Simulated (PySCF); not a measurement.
Isomers of C6H7N. The calculation used PBE0-D3(BJ)/def2-SVP geometry optimisation, gas phase in PySCF. Energies are electronic, without zero-point or thermal terms, for one conformer each. No frequencies were run at this level. Point groups hold within 0.08 Å.

**Question.** Order them by energy at this level, lowest first, and give relative energies in kJ/mol.
A. `Cc1cccnc1`
B. `Nc1ccccc1`
C. 2-methylpyridine, `CC1=CC=CC=N1`
D. `N#C[C@@]12CC[C@@H]1C2`
E. 4-methylpyridine (`Cc1ccncc1`)
F. `[CH:1]#[C:2][CH2:3][CH2:4][CH2:5][C:6]#[N:7]` with C2–C3–C4–C5 61°, C3–C4–C5–C6 63°
G. `N#CC=C1CCC1`
H. `CC=C=C(C)C#N`

**Answer.** B (0.0), C (17.1), E (21.3), A (23.6), G (195.2), D (211.4), H (239.3), F (273.7).

As drawn, the lowest has an aromatic ring and an N–H bond, which the highest lacks; the highest has a C≡N group and a C≡C bond, which the lowest lacks. Neighbours about 10 kJ/mol apart or less (Cc1ccccn1 and Cc1ccncc1; Cc1ccncc1 and Cc1cccnc1) can change places with a better method, another conformer or zero-point energy.

| SMILES | E (Eh) | E rel (kJ/mol) | dipole (D) | point group | A, B, C (MHz) |
| --- | --- | --- | --- | --- | --- |
| Nc1ccccc1 | -287.07304 | 0.0 | 1.90 | Cs | 5630, 2599, 1780 |
| Cc1ccccn1 | -287.06652 | 17.1 | 1.87 | Cs | 5716, 2638, 1826 |
| Cc1ccncc1 | -287.06494 | 21.3 | 2.70 | Cs | 5872, 2534, 1790 |
| Cc1cccnc1 | -287.06406 | 23.6 | 2.41 | – | 5719, 2588, 1802 |
| N#CC=C1CCC1 | -286.99870 | 195.2 | 4.72 | Cs | 8010, 1545, 1328 |
| N#C[C@@]12CC[C@@H]1C2 | -286.99252 | 211.4 | 4.24 | C1 | 5849, 2157, 1869 |
| CC=C=C(C)C#N | -286.98188 | 239.3 | 4.54 | C1 | 4471, 1494, 1199 |
| C#CCCCC#N | -286.96881 | 273.7 | 3.70 | C1 | 4675, 1549, 1409 |

**Question.** As an exercise, what shares would exp(−E/RT) give at 500 K from these electronic energies alone (no entropy, no degeneracies)?

**Answer.** RT = 4.157 kJ/mol: Nc1ccccc1 97.5 %, Cc1ccccn1 1.6 %, Cc1ccncc1 0.6 %, Cc1cccnc1 0.3 %, N#CC=C1CCC1 under 0.1 %, N#C[C@@]12CC[C@@H]1C2 under 0.1 %, CC=C=C(C)C#N under 0.1 %, C#CCCCC#N under 0.1 %.

Cost: 8 timed runs behind this (PBE0-D3(BJ)/def2-SVP geometry optimisation; inputs of 14 atoms) took 21 to 58 s of wall time each (median 29 s), on one thread of various Arm Neoverse and Intel Xeon processors (where recorded). Some hosts were shared, so the times are rough.
